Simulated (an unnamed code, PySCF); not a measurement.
System: C4H9N2O, charge 0, multiplicity 2. It need not be the lowest isomer of its formula. 
Geometry from a B3LYP-D3(BJ)/def2-TZVP (unnamed code) optimisation:
SMILES: C[N]C(=O)N(C)C
```xyz
16

C      2.5784     0.2641     0.0155
N      1.2428     0.5382     0.4466
C      0.2825    -0.3437    -0.0623
O      0.5564    -1.4569    -0.5005
N     -0.9968     0.1346     0.0178
C     -1.3661     1.3995     0.6231
C     -2.0815    -0.6741    -0.4974
H      3.1601     1.1864     0.0558
H      2.6403    -0.2141    -0.9652
H      3.0362    -0.4293     0.7362
H     -2.1334     1.2338     1.3849
H     -1.7763     2.0801    -0.1296
H     -0.4954     1.8564     1.0790
H     -2.6968    -1.0635     0.3206
H     -1.6687    -1.5094    -1.0544
H     -2.7191    -0.0695    -1.1472
```
Charge 0, spin multiplicity 2.


Property: enthalpy of formation at 298 K (from the atomisation energy, B3LYP-D3(BJ)/def2-TZVP harmonic zero-point and thermal terms from PySCF, and the atoms' enthalpies of formation in the G2/97 table; no spin-orbit terms, and no core term in the frozen-core levels), in kJ/mol. Correlated levels leave the core frozen unless marked. Open shells are spin-unrestricted. No spin-orbit coupling. No relativistic terms. The coupled-cluster limit lacks core correlation, which all-electron functionals hold. CBS marks a two-point X^-3 extrapolation of the correlation energy; Hartree-Fock from the larger set. The bracket is a focal-point correction in the basis named.

```json
[
 {"level": "HF/6-31G*", "program": "unnamed code", "enthalpy of formation at 298 K (kJ/mol)": "1895.8"},
 {"level": "HF/cc-pVTZ", "program": "unnamed code", "enthalpy of formation at 298 K (kJ/mol)": "1877.5"},
 {"level": "revPBE-D4/def2-TZVPD", "program": "unnamed code + dftd4", "enthalpy of formation at 298 K (kJ/mol)": "-83.3"},
 {"level": "r2SCAN-D4/def2-TZVPD", "program": "unnamed code + dftd4", "enthalpy of formation at 298 K (kJ/mol)": "-51.6"}
]
```

Problem. Estimate the value at RI-MP2/CBS(cc-pVTZ,cc-pVQZ)+[CCSD(T)-MP2]/cc-pVTZ as computed with the unnamed code.

Solution. -3.9 kJ/mol, so r2SCAN-D4/def2-TZVPD differs from it by -47.7 kJ/mol.
